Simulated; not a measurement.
Spectroscopic constants of LiF, closed-shell singlet (the spin of the measured ground state).

D_e counts from the fitted minimum to each atom's lowest state at the same level, without counterpoise. The singlet is restricted.

Cores are frozen in the correlated methods. CBS(a, b) extrapolates the correlation energy as X⁻³ and adds the Hartree–Fock energy of set b.

The values were computed with an electronic-structure code. Each number belongs to the level named beside it.

Task: Give the bond energy D_e at the level PBE0/def2-TZVPP.

Result: 129.6 kcal/mol

Task: Predict the bond energy D_e from CCSD(T)/CBS(aug-cc-pVQZ, aug-cc-pV5Z).

Result: 138.2 kcal/mol

Task: Estimate the bond energy D_e that B3LYP/def2-TZVPP returns for this input.

Result: 134.7 kcal/mol
